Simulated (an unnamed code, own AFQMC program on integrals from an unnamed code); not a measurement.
**Atomization energy of C3H8Mg, singlet**

```tsv
atom	x (Å)	y (Å)	z (Å)
C	-1.3488	1.5968	0.7897
C	-0.7213	0.2604	1.1974
Mg	0.5300	-0.6825	-0.2260
C	1.7745	-1.6260	-1.6307
H	-1.9844	1.5034	-0.1076
H	-1.9893	2.0312	1.5793
H	-0.5883	2.3607	0.5533
H	-0.1386	0.3951	2.1289
H	-1.5208	-0.4536	1.4743
H	2.4740	-0.9189	-2.1106
H	1.1991	-2.1034	-2.4432
H	2.3908	-2.4183	-1.1706
```

Atoms in their ground-state spins without spin–orbit coupling (mostly on UHF) minus the molecule (RHF), without zero-point energy. The geometry is a stationary point, not shown to be a minimum.

Basis def2-TZVP. Noble-gas cores (and the filled d shells of Ga–Kr and In–Xe) are frozen. AFQMC by an in-house program on the Cholesky factors that the unnamed code writes for its CCSD(T) run. The CISD trial takes its coefficients from CCSD amplitudes. Released means that phaseless walkers are propagated on without the constraint, phases kept. Error bars are statistical, one sigma. The errors of all members are added in quadrature.

No full CI on the walks' own integrals is used here. The released AFQMC energy serves as the reference, which it does only where one determinant dominates, the energy is flat over the last release times and near the phaseless one (40 meV or 2 meV an electron, half that with transition metals). On small molecules, where full CI could be run and the noise was under 10 meV, such values lay within 10 meV of it in 19 cases of 20, a flattering rate, since the rule was set on those same cases; what remains of the bias isn't in the error bar. Each member takes its own surest rung, up to full CI.

The best estimate is CCSD(T) at the basis-set limit (CBS: def2-TZVPP and def2-QZVPP, with their diffuse functions for anions and beside diffuse sets, CCSD(T) itself extrapolated) plus the step from CCSD(T) to AFQMC with the constraint released in def2-TZVP. Rows without CBS are in def2-TZVP; B2PLYP and the wave-function rows carry a basis error of their own. Core correlation and relativity beyond core potentials are missing, and ± holds the sampling alone.

Cautions: C₃H₈Mg (singlet): the released value is read at 0.99 1/Eh, later times being too noisy (meV from the phaseless value at times in 1/Eh: -16 ± 10 at 0.24, -31 ± 12 at 0.51, -27 ± 8 at 0.99, -11 ± 25 at 1.50); other spins of the molecule weren't checked.

Best estimate: 43.193 ± 0.008 eV.

```tsv
level	atomization energy (eV)	error against the best estimate (eV)
HF	32.544	-10.649 ± 0.008
MP2	41.879	-1.315 ± 0.008
CCSD	41.210	-1.983 ± 0.008
CCSD(T)	41.654	-1.539 ± 0.008
ph-AFQMC/CISD	41.678 ± 0.011	-1.515 ± 0.013
released AFQMC	41.697 ± 0.008	-1.496
HF/CBS	32.671	-10.523 ± 0.008
MP2/CBS	43.466	0.272 ± 0.008
CCSD(T)/CBS	43.160	-0.033 ± 0.008
PBE	43.550	0.357 ± 0.008
r2SCAN	43.268	0.075 ± 0.008
PBE0	43.130	-0.063 ± 0.008
B3LYP	42.901	-0.292 ± 0.008
wB97M-V	43.089	-0.105 ± 0.008
B2PLYP	42.553	-0.640 ± 0.008
```

Correlation beyond CCSD(T) adds 0.033 ± 0.008 eV. Going to the basis-set limit adds 1.506 eV at CCSD(T). The perturbative (T) step is worth +0.444 eV. The functionals spread over 0.997 eV; PBE0 and r2SCAN come nearest and B2PLYP is 0.640 eV too low.

Best estimates are given only where the step beyond CCSD(T) is under 0.3 eV and no member's determinant is very poor (T1 over 0.05, or 0.07 for open shells, ⟨S²⟩ too high by 0.3, two states mixed), so the hardest cases are missing from such tables.

The functionals ran in a triple-zeta set and keep a basis error of their own, a few kJ/mol for each bond in atomization energies and more for double hybrids, so close places among them and the extrapolated levels can swap.

Each member of a difference takes its own highest rung, so a best estimate needn't equal the limit plus the step of one row. Released energies are given only where the last usable release times agree within the noise; a slower fall can still hide under it.

Run times (inputs of 12 atoms), wall time on AMD EPYC 7R13 (Zen 3), for example: PBE/def2-TZVP in the unnamed code, 6 s on one thread; PBE0/def2-TZVP in the unnamed code, 7 s on one thread; B3LYP/def2-TZVP in the unnamed code, 8 s on one thread; B2PLYP/def2-TZVP in the unnamed code, 9.5 s on one thread; wB97M-V/def2-TZVP in the unnamed code, 22 s on one thread. The times give a sense of scale, and aren't a controlled comparison. The hosts were shared, and the unnamed code was a development build.
